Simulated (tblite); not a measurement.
**C4H3N (SMILES C=C[C]C#N): GFN2-xTB (ddPCM ε = 80.2)**

What is the energy difference between two shapes of C4H3N at GFN2-xTB (ddPCM ε = 80.2)? Input form: a Python script.

The results are computed with tblite 0.8.0.

5 further runs of the same task are left out: 5 set aside as unsound or not needed.

### Step 1. Starting point

The species is C4H3N (8 atoms), meant as a triplet with charge 0. As SMILES, `C=C[C]C#N`. The coordinates come from a GFN2-xTB relaxation. This is one conformer, not always the lowest.

Bond lengths: C1–C2 1.360 Å, C2–C3 1.357 Å, C3–C4 1.294 Å, C4–N5 1.184 Å, C1–H6 1.076 Å, C1–H7 1.075 Å, C2–H8 1.090 Å. Angles: C1–C2–C3 125.1°, C2–C3–C4 176.3°, C3–C4–N5 179.1°, C1–C2–H8 118.6°, C3–C2–H8 116.3°, C2–C1–H6 121.2°, C2–C1–H7 121.0°, H6–C1–H7 117.8°.

### Step 2. The charge distribution at GFN2-xTB (ddPCM ε = 80.2)

The input, xtb_job.py:

```python
import json
import numpy as np
from tblite.interface import Calculator

symbols = ["C", "C", "C", "C", "N", "H", "H", "H"]
numbers = np.array([6, 6, 6, 6, 7, 1, 1, 1])
positions = np.array([
    [-0.060670, -0.525810, 1.421240],
    [-0.219800, -0.623770, 0.074410],
    [0.055080, 0.361700, -0.817710],
    [0.295780, 1.247650, -1.729570],
    [0.519110, 2.070410, -2.551210],
    [0.307110, 0.378030, 1.874890],
    [-0.299870, -1.349940, 2.068460],
    [-0.596740, -1.558270, -0.340490],
]) / 0.52917721  # angstrom to bohr

calc = Calculator("GFN2-xTB", numbers, positions, charge=0, uhf=2)
calc.add("ddX-solvation", 80.2, "pcm")
calc.add("bond-orders")
calc.add("molecular-multipoles")
sp = calc.singlepoint()

thr = 0.3
print(f"Energy: {sp.get('energy') * 627.5095:.8f} kcal/mol")
eps = np.atleast_2d(sp.get("orbital-energies")) * 27.211386
occ = np.atleast_2d(sp.get("orbital-occupations"))
filled = occ.sum(axis=0) if eps.shape[0] == 1 else occ[0]
homo = np.nonzero(filled > 0.5)[0].max()
print("  MO   occupation   energy/eV")
for i in range(max(0, homo - 4), min(eps.shape[1], homo + 5)):
    print(f"{i + 1:4d} {filled[i]:10.4f} {eps[0, i]:12.4f}")
mu = sp.get("dipole") * 2.541746
print(f"dipole: {np.linalg.norm(mu):.4f} D, components " + " ".join(f"{c:.4f}" for c in mu))
q = sp.get("charges")
print("atom     charge    atomic energy/Eh")
for i, (s, e) in enumerate(zip(symbols, sp.get("energies"))):
    print(f"{s:<2}{i + 1:<3} {q[i]:9.4f} {e:14.6f}")
bo = sp.get("bond-orders")
bo = bo[..., 0] if bo.ndim == 3 else bo
print("Bond orders above {}:".format(thr))
for i in range(len(symbols)):
    for k in range(i):
        if bo[i, k] > thr:
            print(f"  {symbols[k]}{k + 1}-{symbols[i]}{i + 1}  {bo[i, k]:.3f}")
print("traceless quadrupole (xx xy yy xz yz zz, e bohr^2):", np.round(sp.get("quadrupole"), 4))
out = {k: np.asarray(sp.get(k)).tolist() for k in ("energy", "gradient", "charges", "dipole", "orbital-energies", "orbital-occupations", "bond-orders", "energies", "quadrupole")}
out.update(symbols=symbols, positions=(positions * 0.529177210903).tolist())
json.dump(out, open("results.json", "w"))
```

Command:

```
python xtb_job.py
```

What it wrote:

```text
------------------------------------------------------------
  cycle        total energy    energy error   density error
------------------------------------------------------------
      1     -12.72336344506  -1.2999624E+01   2.7780245E-01
      2     -12.77521884828  -5.1855403E-02   1.5759453E-01
      3     -12.78408507671  -8.8662284E-03   1.0855897E-01
      4     -12.81307149766  -2.8986421E-02   2.3444658E-02
      5     -12.81814694146  -5.0754438E-03   5.3018482E-03
      6     -12.81818269752  -3.5756067E-05   2.9862460E-03
      7     -12.81819912050  -1.6422978E-05   1.2293335E-03
      8     -12.81820804418  -8.9236840E-06   2.6975609E-04
      9     -12.81820803429   9.8921955E-09   1.5578241E-04
     10     -12.81820815265  -1.1836180E-07   4.6316778E-05
     11     -12.81820815632  -3.6622598E-09   2.1620106E-05
     12     -12.81820815950  -3.1843381E-09   4.4840363E-06
------------------------------------------------------------

 total:                                   0.354 sec
Energy: -8043.54739306 kcal/mol
  MO   occupation   energy/eV
   9     2.0000     -12.7021
  10     2.0000     -12.4277
  11     2.0000     -11.6809
  12     1.0000      -9.9136
  13     1.0000      -9.8214
  14     0.0000      -6.5097
  15     0.0000      -3.9525
  16     0.0000      -2.8590
  17     0.0000       2.3870
dipole: 6.3359 D, components -1.1390 -4.2768 4.5338
atom     charge    atomic energy/Eh
C 1     -0.0595      -2.112799
C 2      0.0084      -2.152404
C 3     -0.0100      -2.056534
C 4      0.1064      -2.135625
N 5     -0.3110      -2.935332
H 6      0.0731      -0.484504
H 7      0.0846      -0.479171
H 8      0.1079      -0.461837
Bond orders above 0.3:
  C2-C3  0.310
  C1-C4  0.974
traceless quadrupole (xx xy yy xz yz zz, e bohr^2): [ 5.176  -1.5093 -0.7944  5.5074 19.2038 -4.3816]
```

It took 0.51 s on 1 thread of Arm Neoverse V1, shared host.

Atomic charges (e):

```tsv
atom	Mulliken
C1	-0.060
C2	+0.008
C3	-0.010
C4	+0.106
N5	-0.311
H6	+0.073
H7	+0.085
H8	+0.108
```

### Step 3. The distorted shape, same level

The input, calc.py:

```python
"""GFN2-xTB single point with population analysis"""
import json
import numpy as np
from tblite.interface import Calculator
from tblite.interface import symbols_to_numbers

geometry = """
C     -0.126565    -0.461579     1.351332
C     -0.235073    -0.652052     0.065182
C      0.057389     0.327342    -0.890866
C      0.286811     1.169974    -1.784904
N      0.521901     2.100353    -2.589690
H      0.304046     0.346259     1.852121
H     -0.278776    -1.306166     2.134800
H     -0.556281    -1.684089    -0.387521
"""
lines = [l.split() for l in geometry.strip().splitlines()]
symbols = [l[0] for l in lines]
numbers = np.array(symbols_to_numbers(symbols))
positions = np.array([l[1:4] for l in lines], float) / 0.52917721

tb = Calculator("GFN2-xTB", numbers, positions, charge=0, uhf=2)
tb.add("ddX-solvation", 80.2, "pcm")
tb.add("bond-orders")
tb.add("molecular-multipoles")
wfn = tb.singlepoint()

thr = 0.3
print(f"Total energy: {wfn.get('energy') * 2625.4996:.8f} kJ/mol")
eps = np.atleast_2d(wfn.get("orbital-energies")) * 27.211386
occ = np.atleast_2d(wfn.get("orbital-occupations"))
filled = occ.sum(axis=0) if eps.shape[0] == 1 else occ[0]
homo = np.nonzero(filled > 0.5)[0].max()
print("  MO   occupation   energy/eV")
for i in range(max(0, homo - 4), min(eps.shape[1], homo + 5)):
    print(f"{i + 1:4d} {filled[i]:10.4f} {eps[0, i]:12.4f}")
mu = wfn.get("dipole") * 2.541746
print(f"dipole: {np.linalg.norm(mu):.4f} D, components " + " ".join(f"{c:.4f}" for c in mu))
q = wfn.get("charges")
print("atom     charge    atomic energy/Eh")
for i, (s, e) in enumerate(zip(symbols, wfn.get("energies"))):
    print(f"{s:<2}{i + 1:<3} {q[i]:9.4f} {e:14.6f}")
bo = wfn.get("bond-orders")
bo = bo[..., 0] if bo.ndim == 3 else bo
print("Bond orders above {}:".format(thr))
for i in range(len(symbols)):
    for k in range(i):
        if bo[i, k] > thr:
            print(f"  {symbols[k]}{k + 1}-{symbols[i]}{i + 1}  {bo[i, k]:.3f}")
print("traceless quadrupole (xx xy yy xz yz zz, e bohr^2):", np.round(wfn.get("quadrupole"), 4))
out = {k: np.asarray(wfn.get(k)).tolist() for k in ("energy", "gradient", "charges", "dipole", "orbital-energies", "orbital-occupations", "bond-orders", "energies", "quadrupole")}
out.update(symbols=symbols, positions=(positions * 0.529177210903).tolist())
json.dump(out, open("results.json", "w"))
```

Command:

```
python calc.py
```

What it wrote:

```text
------------------------------------------------------------
  cycle        total energy    energy error   density error
------------------------------------------------------------
      1     -12.67485109196  -1.2936673E+01   2.8557295E-01
      2     -12.71516970475  -4.0318613E-02   1.7137480E-01
      3     -12.74676939860  -3.1599694E-02   1.2337102E-01
      4     -12.79112441494  -4.4355016E-02   2.6860484E-02
      5     -12.79764229360  -6.5178787E-03   5.3854366E-03
      6     -12.79766860797  -2.6314371E-05   2.9489497E-03
      7     -12.79768986413  -2.1256163E-05   1.1357179E-03
      8     -12.79769687761  -7.0134779E-06   3.5487775E-04
      9     -12.79769755337  -6.7575564E-07   1.6591309E-04
     10     -12.79769761237  -5.9000595E-08   5.1220275E-05
     11     -12.79769761835  -5.9841110E-09   2.4548770E-05
     12     -12.79769762262  -4.2709125E-09   4.5219686E-06
------------------------------------------------------------

 total:                                   0.360 sec
Total energy: -33600.34998911 kJ/mol
  MO   occupation   energy/eV
   9     2.0000     -12.4718
  10     2.0000     -12.3598
  11     2.0000     -11.7546
  12     1.0000     -10.0760
  13     1.0000     -10.0227
  14     0.0000      -6.4978
  15     0.0000      -4.2294
  16     0.0000      -3.0138
  17     0.0000       0.8749
dipole: 6.4136 D, components -1.0121 -4.3816 4.5729
atom     charge    atomic energy/Eh
C 1     -0.0496      -2.116110
C 2      0.0201      -2.146053
C 3      0.0010      -2.059039
C 4      0.0925      -2.132667
N 5     -0.3102      -2.921824
H 6      0.0804      -0.480846
H 7      0.0666      -0.479304
H 8      0.0992      -0.461854
Bond orders above 0.3:
  C2-C3  0.360
  C1-C4  0.966
traceless quadrupole (xx xy yy xz yz zz, e bohr^2): [ 5.1875 -2.0097 -1.2329  5.9945 20.3211 -3.9546]
```

Run time: 0.53 s. Hardware: 1 thread of Arm Neoverse V1, shared host.

Atomic charges (e):

```tsv
atom	Mulliken
C1	-0.050
C2	+0.020
C3	+0.001
C4	+0.093
N5	-0.310
H6	+0.080
H7	+0.067
H8	+0.099
```

### Step 4. Outcome

At GFN2-xTB (ddPCM ε = 80.2):

| quantity | value |
| --- | --- |
| first shape: total energy | -12.81821 Eh |
| first shape: dipole moment | 6.34 D |
| first shape: HOMO energy (as the program lists it) | -9.82 eV |
| first shape: LUMO energy (as the program lists it) | -6.51 eV |
| first shape: largest force on an atom | 0.274 eV/Å |
| distorted shape: total energy | -12.79770 Eh |
| distorted shape: dipole moment | 6.41 D |
| distorted shape: HOMO energy (as the program lists it) | -10.02 eV |
| distorted shape: LUMO energy (as the program lists it) | -6.50 eV |
| distorted shape: largest force on an atom | 5.476 eV/Å |
| energy change with the atoms displaced | 0.558 eV |

**Reading.** With the atoms displaced the energy rises by 0.56 eV (53.9 kJ/mol). The first shape isn't relaxed at this level, so the change isn't measured from a minimum. The largest force (first shape) is 0.27 eV/Å: the shape isn't a stationary point for this species at this level.
